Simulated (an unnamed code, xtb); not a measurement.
## C2HF3: which of two isomers lies lower

Structure I is `FC=C(F)F`, a singlet and structure II is `F[C]C(F)F`, a singlet. Both are isolated molecules in the gas phase, relaxed with B3LYP-D3(BJ)/def2-SVP; the shapes shown needn't be the lowest conformers.

I (Å):

```xyz
6

C     0.0541    0.4973    0.2361
C     0.3116   -0.2231    1.3264
F     0.3221    0.1239   -0.9949
F    -0.5097    1.6876    0.2850
F     0.8843   -1.4263    1.2404
H     0.0701    0.1303    2.3292
```

II (Å):

```xyz
6

C     0.4036    0.7951    0.0575
C    -1.0299    0.2808   -0.0771
F     0.4165    1.8829    0.8520
F     1.2826   -0.1152    0.5397
F    -0.9363   -1.0049   -0.2354
H     0.7083    1.0867   -0.9750
```

Question: Estimate E(II) − E(I) at the level CCSD(T)/def2-TZVP.

Answer: Calculated at CCSD(T)/def2-TZVP: E(II) − E(I) = +218.1 kJ/mol, so structure I lies lower.

The same difference at several levels:

| level | geometry | E(II) − E(I) (kJ/mol) | departure from the last row (kJ/mol) | job, with rough time for the two |
| --- | --- | --- | --- | --- |
| GFN2-xTB | GFN2-xTB | +257.9 | +39.9 | optimisation |
| HF/STO-3G | GFN2-xTB | +207.1 | −11.0 | single point, 0.16 s |
| r2SCAN-D4/def2-SVP | GFN2-xTB | +249.9 | +31.8 | single point, 2.3 s |
| B3LYP-D3(BJ)/def2-SVP | B3LYP-D3(BJ)/def2-SVP | +237.3 | +19.3 | optimisation, 11 s |
| HF/def2-TZVP | B3LYP-D3(BJ)/def2-SVP | +185.1 | −33.0 | part of the CCSD(T) run |
| MP2/def2-TZVP | B3LYP-D3(BJ)/def2-SVP | +237.4 | +19.3 | part of the CCSD(T) run |
| CCSD(T)/def2-TZVP | B3LYP-D3(BJ)/def2-SVP | +218.1 |  | single point, 100 s |

As drawn, II has 1 C–C in place of 1 C=C.

The levels shown agree on the order. The largest departure from CCSD(T)/def2-TZVP is that of GFN2-xTB, 39.9 kJ/mol.

With harmonic frequencies from B3LYP-D3(BJ)/def2-SVP (ideal gas, rigid rotor, one conformer each, 298.15 K, 1 atm): the zero-point term adds −5.4 kJ/mol; ΔH is +213.6 and ΔG +210.9 kJ/mol.

The correlated steps freeze 5 core orbitals. Mirror images aren't counted in ΔG. Programs: unnamed code, xtb 6.7.1; the last row on 2 threads of Arm Neoverse V2 on a shared host.
